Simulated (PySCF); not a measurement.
Species: C4H7F.
Geometry (GFN2-xTB, Å), atoms numbered from 1 in this order:
```xyz
12
C4H7F angstrom
F      2.2798    0.8718    0.0001
C      1.4104   -0.1578    0.2887
C      0.1494   -0.0289   -0.5212
C     -1.1085   -0.6710   -0.0189
C     -0.9772    0.8195   -0.0101
H      1.2050   -0.1016    1.3626
H      1.9469   -1.0854    0.0570
H      0.3259   -0.0346   -1.5894
H     -1.0681   -1.1919    0.9256
H     -1.7685   -1.1289   -0.7392
H     -0.8452    1.3135    0.9402
H     -1.5488    1.3947   -0.7213
```

Computed, not measured: CAM-B3LYP/def2-SVPD in PySCF (dipole) on a GFN2-xTB geometry, gas phase.

Masses are those of the commonest isotopes; rigid-rotor values at the optimised geometry. The values belong to one conformer with, in the numbering `[F:1][CH2:2][CH:3]1[CH2:4][CH2:5]1`, F1–C2–C3–C4 -156°.

Give the principal moments of inertia and the rotational constants in MHz.

Ia = 38.45, Ib = 161.66, Ic = 178.36 u·Å²; 505379 MHz·u·Å²/I gives A = 13145, B = 3126, C = 2833 MHz.

Classify the top.

A near-prolate asymmetric top. Ray's parameter κ = (2B − A − C)/(A − C) = -0.943; −1 is the prolate and +1 the oblate limit.

What does the inertial defect say?

Not planar: Δ = Ic − Ia − Ib = -21.75 u·Å². For a rigid frame Δ = −2 Σ m c², so Σ m c² = 10.87 u·Å² lies off the ab plane: 7.07 from hydrogen and 3.81 from heavier atoms. The atom farthest from that plane is 1.55 Å away.

Give the other two planar moments, Paa and Pbb, and the rms extents of the mass along the axes.

Paa = Σ m a² = (Ib + Ic − Ia)/2 = 150.79 and Pbb = Σ m b² = (Ia + Ic − Ib)/2 = 27.57 u·Å². With the mass M = 74.05 u, the rms extents √(P/M) along a, b and c are 1.43, 0.61, 0.38 Å.

Which lines would a microwave search look for?

The dipole components are |μa| = 1.75 D, |μb| = 1.01 D, |μc| = 0.22 D. Intensities carry the squares of the components, which stand as 1.00 : 0.33 : 0.02 (a : b : c). Some lines, for components of 0.1 D or more:

```json
{"type": "c", "branch": "Q", "J(Ka,Kc)": "4(1,4) ← 4(0,4)", "MHz": "8780", "lower level (cm⁻¹)": "1.985"}
{"type": "a", "branch": "R", "J(Ka,Kc)": "2(0,2) ← 1(0,1)", "MHz": "11913", "lower level (cm⁻¹)": "0.199"}
{"type": "b", "branch": "Q", "J(Ka,Kc)": "5(1,4) ← 5(0,5)", "MHz": "12535", "lower level (cm⁻¹)": "2.975"}
{"type": "a", "branch": "R", "J(Ka,Kc)": "3(1,3) ← 2(1,2)", "MHz": "17436", "lower level (cm⁻¹)": "0.921"}
{"type": "a", "branch": "R", "J(Ka,Kc)": "3(2,2) ← 2(2,1)", "MHz": "17879", "lower level (cm⁻¹)": "1.953"}
{"type": "a", "branch": "R", "J(Ka,Kc)": "3(1,2) ← 2(1,1)", "MHz": "18314", "lower level (cm⁻¹)": "0.950"}
{"type": "a", "branch": "R", "J(Ka,Kc)": "4(1,3) ← 3(1,2)", "MHz": "24411", "lower level (cm⁻¹)": "1.561"}
{"type": "b", "branch": "Q", "J(Ka,Kc)": "5(2,3) ← 5(1,4)", "MHz": "28547", "lower level (cm⁻¹)": "3.393"}
{"type": "c", "branch": "R", "J(Ka,Kc)": "3(1,2) ← 2(0,2)", "MHz": "28924", "lower level (cm⁻¹)": "0.596"}
{"type": "b", "branch": "Q", "J(Ka,Kc)": "4(2,2) ← 4(1,3)", "MHz": "29139", "lower level (cm⁻¹)": "2.375"}
{"type": "a", "branch": "R", "J(Ka,Kc)": "5(3,3) ← 4(3,2)", "MHz": "29819", "lower level (cm⁻¹)": "5.040"}
{"type": "b", "branch": "Q", "J(Ka,Kc)": "2(2,1) ← 2(1,2)", "MHz": "30935", "lower level (cm⁻¹)": "0.921"}
{"type": "b", "branch": "Q", "J(Ka,Kc)": "3(2,2) ← 3(1,3)", "MHz": "31378", "lower level (cm⁻¹)": "1.502"}
{"type": "b", "branch": "Q", "J(Ka,Kc)": "4(2,3) ← 4(1,4)", "MHz": "31971", "lower level (cm⁻¹)": "2.278"}
{"type": "b", "branch": "R", "J(Ka,Kc)": "4(1,4) ← 3(0,3)", "MHz": "32555", "lower level (cm⁻¹)": "1.192"}
{"type": "b", "branch": "R", "J(Ka,Kc)": "5(1,5) ← 4(0,4)", "MHz": "37820", "lower level (cm⁻¹)": "1.985"}
{"type": "c", "branch": "R", "J(Ka,Kc)": "5(1,4) ← 4(0,4)", "MHz": "42207", "lower level (cm⁻¹)": "1.985"}
{"type": "b", "branch": "R", "J(Ka,Kc)": "2(2,1) ← 1(1,0)", "MHz": "42269", "lower level (cm⁻¹)": "0.543"}
{"type": "b", "branch": "Q", "J(Ka,Kc)": "5(3,2) ← 5(2,3)", "MHz": "50665", "lower level (cm⁻¹)": "4.345"}
{"type": "b", "branch": "R", "J(Ka,Kc)": "3(3,0) ← 2(2,1)", "MHz": "68709", "lower level (cm⁻¹)": "1.953"}
{"type": "b", "branch": "Q", "J(Ka,Kc)": "5(4,2) ← 5(3,3)", "MHz": "71139", "lower level (cm⁻¹)": "6.035"}
{"type": "b", "branch": "R", "J(Ka,Kc)": "4(3,1) ← 3(2,2)", "MHz": "74682", "lower level (cm⁻¹)": "2.549"}
{"type": "b", "branch": "Q", "J(Ka,Kc)": "5(5,1) ← 5(4,2)", "MHz": "91475", "lower level (cm⁻¹)": "8.408"}
{"type": "c", "branch": "R", "J(Ka,Kc)": "5(4,1) ← 4(3,1)", "MHz": "100957", "lower level (cm⁻¹)": "5.040"}
```

Not checked by GFN2-xTB frequencies. Zero-point vibration and centrifugal distortion are left out.

Timing: the TDDFT CAM-B3LYP/def2-SVPD run behind this (12 atoms in its input) took 21 s on one thread (processor not recorded).
